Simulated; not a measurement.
Geometry optimisation, UKS PBE0-D4/def2-SVP.

Input file:

```yaml
crystal:
  periodic: [false, false, false]
  atoms:
    - { symbol: C, position_ang: [-1.1518, 0.7816, -0.8579] }
    - { symbol: C, position_ang: [-0.3617, 0.2271, -0.2545] }
    - { symbol: C, position_ang: [0.66, -0.4921, 0.4907] }
    - { symbol: O, position_ang: [0.243, -1.6324, 0.8877] }
    - { symbol: H, position_ang: [-1.9577, 1.3281, -1.4281] }
    - { symbol: H, position_ang: [-0.27001, 0.43555, 0.81145] }
    - { symbol: H, position_ang: [1.06, 0.2174, 1.2802] }
magnetization:
  spin_polarized: true
  initial_magnetization: 1
basis:
  gaussian: { orbitals: def2-SVP }
hamiltonian:
  xc: pbe0
  dispersion: d4
relax:
  f_tol: 0.02
  max_steps: 50
```

Launched with:

```bash
$ dft run input.yaml --threads 2 --pin off --max-ram 3072MiB --backend cpu --events-out ev --progress --plain --runs-dir out
```

Q: Where does it end, and by what steps?

A: The run converged. After 16 steps the energy has fallen by 3.985 eV; O4 moved furthest, 1.02 Å. The start is strongly strained (largest force component 10 eV/Å).

```csv
step,energy less start (eV),largest force component (eV/Å),accepted
0,0.0000,10.481,yes
1,-1.6317,3.027,yes
2,-2.2021,1.706,yes
3,-2.7798,2.152,yes
4,-3.2625,1.033,yes
5,-3.4987,1.083,yes
6,-3.6211,2.156,yes
7,-3.7001,0.716,yes
8,-3.7415,0.725,yes
9,-3.7665,0.888,yes
10,-3.8015,0.312,yes
11,-3.8559,0.418,yes
12,-3.9026,1.305,yes
13,-3.9685,0.392,yes
14,-3.9833,0.158,yes
15,-3.9848,0.112,yes
16,-3.9855,0.012,yes
```

```xyz
7
Properties=species:S:1:pos:R:3
C -1.188 0.399 -0.897
C -0.454 0.496 0.195
C 0.533 -0.538 0.614
O 0.763 -1.554 0.015
H -1.950 0.980 -1.416
H -0.551 1.374 0.853
H 1.069 -0.292 1.566
```

Run time: 30 s on 2 threads of Arm Neoverse V1, with other jobs on the host, peak memory 0.16 GiB.
